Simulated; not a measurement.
I need a ranking of conformers of C5H5O (charge -1), SMILES [C-]#CCC(C)=O. Use the Python package of the program (0.2.0). Use (for the species named): Hartree-Fock, 6-31G* basis, multiplicity 1.

`c5h5o_conformers.py`:
```python
'''Conformer energies of C5H5O(-).'''

import dft
from rdkit import Chem
from rdkit.Chem import AllChem

rd = Chem.AddHs(Chem.MolFromSmiles('[C-]#CCC(C)=O'))
ids = list(AllChem.EmbedMultipleConfs(rd, numConfs=20, randomSeed=512, pruneRmsThresh=0.4))
field = [energy for _, energy in AllChem.MMFFOptimizeMoleculeConfs(rd)]
distinct = {round(e, 2): i for i, e in zip(ids, field)}
chosen = sorted(distinct.items())[:4]
found = []
for force_field, index in chosen:
    c5h5o = dft.Crystal.molecule()
    for atom, xyz in zip(rd.GetAtoms(), rd.GetConformer(index).GetPositions()):
        c5h5o = c5h5o.atom(atom.GetSymbol(), xyz.round(5).tolist())
    calculation = (
        c5h5o.calculation()
        .basis(gaussian='6-31G*')
        .functional('HF')
        .charge(-1)
    )
    found.append(calculation.run().report['free_energy_ev'])
print('conformer   MMFF (kcal/mol)   this level (kJ/mol)')
for (force_field, index), e in zip(chosen, found):
    print(f'{index:9d} {force_field - chosen[0][0]:17.2f} {96.485332 * (e - min(found)):17.3f}')
```

`python c5h5o_conformers.py` gives:
```text
conformer   MMFF (kcal/mol)   this level (kJ/mol)
        2              0.00             0.000
        3              1.14            50.766
```

Reading the output:
- The conformers keep their force-field geometries.
- Anions want diffuse functions, which this basis lacks.
- The whole script took 3.5 s on 1 thread of Arm Neoverse V1 (shared host), peak memory 0.32 GiB.
